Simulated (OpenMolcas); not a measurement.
# One shape, several levels: triplet Si2H5Cl

Wanted: a comparison of 6 runs (UBHLYP/cc-pVDZ, UBLYP/cc-pVDZ, UM06-2X/cc-pVDZ, UM06-L/cc-pVDZ, UTPSS/cc-pVDZ, ROMP2/cc-pVDZ) of triplet Si2H5Cl. 

Program for the calculation: OpenMolcas 26.06.

## 1. The structure to begin with

Si2H5Cl has 8 atoms, charge 0, and is taken as a triplet. SMILES of the parent species: `[SiH3][SiH2]Cl`. Geometry: relaxed at PBE0-D4/def2-TZVP. That shape belongs to the parent species and isn't relaxed for this state.

Bond lengths: Si1–Si2 2.338 Å, Si2–Cl3 2.065 Å, Si1–H4 1.488 Å, Si1–H5 1.486 Å, Si1–H6 1.486 Å, Si2–H7 1.485 Å, Si2–H8 1.485 Å. Some angles: Si1–Si2–Cl3 108.7°, Si1–Si2–H7 111.9°, Si1–Si2–H8 111.8°, Cl3–Si2–H7 107.7°, Cl3–Si2–H8 107.7°, Si2–Si1–H4 109.6°, Si2–Si1–H5 109.6°, Si2–Si1–H6 109.6°, H7–Si2–H8 108.8°, H4–Si1–H5 109.3°.

## 2. The energy at UBHLYP/cc-pVDZ (run 1)

File run.input:

```
&GATEWAY
BASLIB=$CurrDir
COORD
8
angstrom
Si      -0.706500       0.881800      -0.390300
Si       0.573400      -0.938800       0.325900
Cl       2.431600      -0.252900       0.908000
H       -2.053000       0.410100      -0.813000
H       -0.034300       1.540700      -1.540000
H       -0.854500       1.855700       0.722100
H       -0.041800      -1.622800       1.491400
H        0.777200      -1.930900      -0.759900
BASIS=cc-pVDZ
GROUP=NoSym
&SEWARD
GRIDINPUT
Grid=UltraFine
End of Grid
&SCF
UHF
SPIN=3
KSDFT=HYB_GGA_XC_BHANDHLYP
THRESHOLDS=1e-10 1e-07 1e-07 1e-05
PRORBITALS=1 1
```

The basis set cc-pVDZ is read from a file made from the Basis Set Exchange's data (not shown).

Started as:

```
$ export MOLCAS_MEM=1860
$ pymolcas run.input > run.log
```

Output:

```text
--- Start Module: gateway ---
[...]
--- Stop Module: gateway /rc=_RC_ALL_IS_WELL_ ---
--- Start Module: seward ---
[...]
      Basis functions           79
--- Stop Module: seward /rc=_RC_ALL_IS_WELL_ ---
[...]
--- Start Module: scf ---
[...]
       Convergence after  25 Iterations
[...]
::    Total KS-DFT energy                           -1041.9950017145
[...]
      Total spin, S                                     1.0020980230
[...]
      Total electronic charge=   50.000000
      Total            charge=   -0.000000
[...]
      Dipole Moment (debye):
      Origin of the operator (angstrom)=    0.8241   -0.1061    0.3027
                   X= -1.3138E+00               Y=  6.2069E-01               Z= -5.6220E-01           Total=  1.5580E+00
      Quadrupole Moment (debye*angstrom):
[...]
--- Stop Module: scf /rc=_RC_ALL_IS_WELL_ ---
[...]
```

Run time: 84 s. Hardware: 1 thread of AMD EPYC 7R43 (Zen 3), shared host; peak memory 0.44 GiB.

## 3. The energy at UBLYP/cc-pVDZ (run 2)

File mol.inp:

```
* ClH5Si2 Kohn-Sham DFT
>>> EXPORT MOLCAS_PRINT=2
&GATEWAY
BasLib
$CurrDir
Coord
8
angstrom
Si      -0.706500       0.881800      -0.390300
Si       0.573400      -0.938800       0.325900
Cl       2.431600      -0.252900       0.908000
H       -2.053000       0.410100      -0.813000
H       -0.034300       1.540700      -1.540000
H       -0.854500       1.855700       0.722100
H       -0.041800      -1.622800       1.491400
H        0.777200      -1.930900      -0.759900
Basis
cc-pVDZ
Group
NoSym
&SEWARD
GridInput
Grid=UltraFine
End of Grid
&SCF
UHF
Spin
3
KSDFT
BLYP
Thresholds
1e-10 1e-07 1e-07 1e-05
PrOrbitals
1
```

The basis set cc-pVDZ is read from a file made from the Basis Set Exchange's data (not shown).

Started as:

```
$ export MOLCAS_MEM=1860
$ pymolcas mol.inp > mol.log
```

Output:

```text
--- Start Module: gateway ---
[...]
--- Stop Module: gateway /rc=_RC_ALL_IS_WELL_ ---
--- Start Module: seward ---
[...]
      Basis functions           79
--- Stop Module: seward /rc=_RC_ALL_IS_WELL_ ---
[...]
--- Start Module: scf ---
[...]
       Convergence after  25 Iterations
[...]
::    Total KS-DFT energy                           -1041.9842741409
[...]
      Total spin, S                                     1.0006122164
[...]
      Total electronic charge=   50.000000
      Total            charge=   -0.000000
[...]
      Dipole Moment (debye):
      Origin of the operator (angstrom)=    0.8241   -0.1061    0.3027
                   X= -5.9604E-01               Y=  4.8730E-01               Z= -2.8290E-01           Total=  8.2022E-01
      Quadrupole Moment (debye*angstrom):
[...]
--- Stop Module: scf /rc=_RC_ALL_IS_WELL_ ---
[...]
```

Wall time 88 s (1 thread of AMD EPYC 7R43 (Zen 3), shared host); peak memory 0.44 GiB.

Runs 3 to 4 aren't shown in full; the table further down has their settings and results.

## 4. The energy at UTPSS/cc-pVDZ (run 5)

File run.input:

```
* ClH5Si2 Kohn-Sham DFT

&GATEWAY
  BasLib=$CurrDir
  Coord
  8
  angstrom
  Si      -0.706500       0.881800      -0.390300
  Si       0.573400      -0.938800       0.325900
  Cl       2.431600      -0.252900       0.908000
  H       -2.053000       0.410100      -0.813000
  H       -0.034300       1.540700      -1.540000
  H       -0.854500       1.855700       0.722100
  H       -0.041800      -1.622800       1.491400
  H        0.777200      -1.930900      -0.759900
  Basis=cc-pVDZ
  Group=NoSym

&SEWARD
  GridInput
  Grid=UltraFine
  End of Grid

&SCF
  UHF
  Spin=3
  KSDFT=2
  1.0 MGGA_X_TPSS
  1.0 MGGA_C_TPSS
  Thresholds=1e-10 1e-07 1e-07 1e-05
  PrOrbitals=1
```

The basis set cc-pVDZ is read from a file made from the Basis Set Exchange's data (not shown).

Started as:

```
$ export MOLCAS_MEM=1860
$ pymolcas run.input > run.log
```

Output:

```text
--- Start Module: gateway ---
[...]
--- Stop Module: gateway /rc=_RC_ALL_IS_WELL_ ---
--- Start Module: seward ---
[...]
      Basis functions           79
--- Stop Module: seward /rc=_RC_ALL_IS_WELL_ ---
[...]
--- Start Module: scf ---
[...]
       Convergence after  23 Iterations
[...]
::    Total KS-DFT energy                           -1042.0951289004
[...]
      Total spin, S                                     1.0009776591
[...]
      Total electronic charge=   50.000000
      Total            charge=   -0.000000
[...]
      Dipole Moment (debye):
      Origin of the operator (angstrom)=    0.8241   -0.1061    0.3027
                   X= -6.7692E-01               Y=  4.8060E-01               Z= -3.1133E-01           Total=  8.8664E-01
      Quadrupole Moment (debye*angstrom):
[...]
--- Stop Module: scf /rc=_RC_ALL_IS_WELL_ ---
[...]
```

Run time: 2.4 min. Hardware: 1 thread of AMD EPYC 7R43 (Zen 3), shared host; peak memory 0.44 GiB.

## 5. A single-point energy at ROMP2/cc-pVDZ (run 6)

File calc.inp:

```
>>> EXPORT MOLCAS_PRINT=2

&GATEWAY
  BasLib = $CurrDir
  BasisSet
  Si.cc-pVDZ....
  Si1 -0.706500 0.881800 -0.390300 angstrom
  Si2 0.573400 -0.938800 0.325900 angstrom
  End of Basis
  BasisSet
  Cl.cc-pVDZ....
  Cl3 2.431600 -0.252900 0.908000 angstrom
  End of Basis
  BasisSet
  H.cc-pVDZ....
  H4 -2.053000 0.410100 -0.813000 angstrom
  H5 -0.034300 1.540700 -1.540000 angstrom
  H6 -0.854500 1.855700 0.722100 angstrom
  H7 -0.041800 -1.622800 1.491400 angstrom
  H8 0.777200 -1.930900 -0.759900 angstrom
  End of Basis

&SEWARD

&SCF
  UHF
  Spin = 3
  Thresholds = 1e-10 1e-07 1e-07 1e-05
  PrOrbitals = 0

&RASSCF
  FileOrb = $Project.UnaOrb
  Spin = 3
  Nactel = 2 0 0
  Inactive = 24
  Ras2 = 2
  OutOrbitals = Canonical
  OrbListing = Nothing

&CASPT2
  IPEA = 0.0
  Frozen = 15
```

The basis set cc-pVDZ is read from a file made from the Basis Set Exchange's data (not shown).

Started as:

```
$ export MOLCAS_MEM=1860
$ pymolcas calc.inp > calc.log
```

Output:

```text
--- Start Module: gateway ---
[...]
--- Stop Module: gateway /rc=_RC_ALL_IS_WELL_ ---
[...]
      Basis functions           79
[...]
       Convergence after  24 Iterations
[...]
::    Total SCF energy                              -1040.0872182646
[...]
      Total spin, S                                     1.0034076107
[...]
--- Start Module: rasscf ---
[...]
      Number of active orbitals                  2
[...]
      Spin quantum number                      1.0
[...]
      Active orbitals                            2
[...]
      Number of CSFs                             1
[...]
      Number of root(s) required                 1
[...]
      Convergence after 17 iterations
[...]
      printout of CI-coefficients larger than  0.05 for root  1
      energy=   -1040.084092
      conf/sym  11     Coeff  Weight
             1  uu   1.00000 1.00000
      Natural orbitals and occupation numbers for root  1
      sym 1:   1.000000   1.000000
      ************************************************************************************************************************
      *                                                    Final results                                                     *
[...]
::    RASSCF root number  1 Total energy:  -1040.08409189
[...]
      Total electronic charge=   50.000000
      Total            charge=   -0.000000
[...]
      Dipole Moment (debye):
      Origin of the operator (angstrom)=    0.8241   -0.1061    0.3027
                   X= -2.0992E+00               Y=  7.3010E-01               Z= -8.6281E-01           Total=  2.3842E+00
      Quadrupole Moment (debye*angstrom):
[...]
--- Stop Module: rasscf /rc=_RC_ALL_IS_WELL_ ---
[...]
      E2 (Variational):          -0.3462099697
      Total energy:           -1040.4303018643
[...]
      Reference weight:           0.86061
[...]
::    CASPT2 Root  1     Total energy:  -1040.43030186
[...]
```

It took 30 s on 1 thread of AMD EPYC 7R43 (Zen 3), shared host; peak memory 0.44 GiB.

## 6. All runs side by side

| run | level | integration grid | frozen core orbitals | energy (Eh) | dipole moment (D) | HOMO energy (eV) | ⟨S²⟩ | wall time |
| --- | --- | --- | --- | --- | --- | --- | --- | --- |
| 1 | UBHLYP/cc-pVDZ | UltraFine | – | -1041.995002 | 1.56 | -3.14 | 2.006 | 84 s |
| 2 | UBLYP/cc-pVDZ | UltraFine | – | -1041.984274 | 0.82 | -1.47 | 2.002 | 88 s |
| 3 | UM06-2X/cc-pVDZ | UltraFine | – | -1041.923142 | 1.40 | -3.23 | 2.004 | 90 s |
| 4 | UM06-L/cc-pVDZ | UltraFine | – | -1042.010249 | 1.27 | -1.74 | 2.004 | 2.1 min |
| 5 | UTPSS/cc-pVDZ | UltraFine | – | -1042.095129 | 0.89 | -1.80 | 2.003 | 2.4 min |
| 6 | ROMP2/cc-pVDZ | – | 15 | -1040.430302 | – | – | – | 30 s |

## 7. Results

| quantity | value |
| --- | --- |
| run 6: total energy | -1040.43030 Eh |

**Reading.** Over runs 1, 2, 3, 4, 5 the dipole moment (its size) runs from 0.82 D (UBLYP/cc-pVDZ) to 1.56 D (UBHLYP/cc-pVDZ). Totals of different functionals can't be ranked against each other. All runs together took 9.4 min, the longest 2.4 min.
